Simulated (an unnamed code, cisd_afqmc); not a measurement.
System: Si, charge 0, triplet.

Wanted: first ionisation energy (Si+ (doublet) against Si (triplet)), in eV. Open shells are spin-unrestricted; no spin-orbit coupling. Correlated methods leave the cores frozen. Rows without X2C or -DK are non-relativistic. AFQMC is phaseless with a CISD trial state; ± is one standard error, without the phaseless bias. Outlying blocks are dropped, and bars are widened where a walk drifts. Over all cases where full CI ran beside it in this data, AFQMC minus full CI had a median of +0.1 mEh and passed +0.4 mEh in a tenth of the cases. CBS(X,Y): correlation extrapolated as X^-3, Hartree-Fock from the larger set. A bracket is a step between two methods taken in the basis named. Functionals run without relativity, which enters their misses. '+ core + X2C': CCSD(T) terms for core correlation (cc-pwCVTZ, 1s frozen past Ne) and scalar relativity (cc-pVTZ-DK). Full CI freezes restricted core orbitals, also for open shells; the composite that ends in it estimates full CI at the basis-set limit. For partners of very few electrons the exact lower level stands in for a higher one.

Measured: 8.15 eV (NIST values in pymatgen's periodic table), between the lowest fine-structure levels.

| level | program | first ionisation energy (eV) | error against that value |
|---|---|---|---|
| HF/aug-cc-pV(Q+d)Z | unnamed code | 7.64 | -0.51 |
| r2SCAN/def2-TZVPD | unnamed code | 8.32 | 0.17 |
| B3LYP/def2-TZVPD | unnamed code | 8.11 | -0.04 |
| CAM-B3LYP/def2-TZVPD | unnamed code | 8.11 | -0.04 |
| MP2/aug-cc-pV(Q+d)Z | unnamed code | 8.08 | -0.07 |
| CCSD/aug-cc-pV(T+d)Z | unnamed code | 8.08 | -0.07 |
| CCSD(T)/aug-cc-pV(D+d)Z | unnamed code | 8.01 | -0.14 |
| CCSDT(Q)/aug-cc-pV(D+d)Z | unnamed code | 8.02 | -0.13 |
| CCSDT(Q)/aug-cc-pV(T+d)Z | unnamed code | 8.13 | -0.02 |
| CCSDT(Q)/aug-cc-pV(Q+d)Z | unnamed code | 8.15 | 0.00 |
| AFQMC/CISD/aug-cc-pV(T+d)Z | cisd_afqmc | 8.12 ± 0.01 | -0.03 |
| CCSD(T)/CBS(aug-cc-pV(T+d)Z,aug-cc-pV(Q+d)Z) + [CCSDT(Q) - CCSD(T)]/aug-cc-pV(Q+d)Z + [CCSDTQ - CCSDT(Q)]/aug-cc-pV(T+d)Z + core + X2C | unnamed code | 8.15 | 0.00 |
| CCSD(T)/CBS(aug-cc-pV(T+d)Z,aug-cc-pV(Q+d)Z) + [FCI - CCSD(T)]/aug-cc-pV(Q+d)Z + core + X2C | unnamed code | 8.15 | 0.00 |

The unnamed code is a first-principles code.
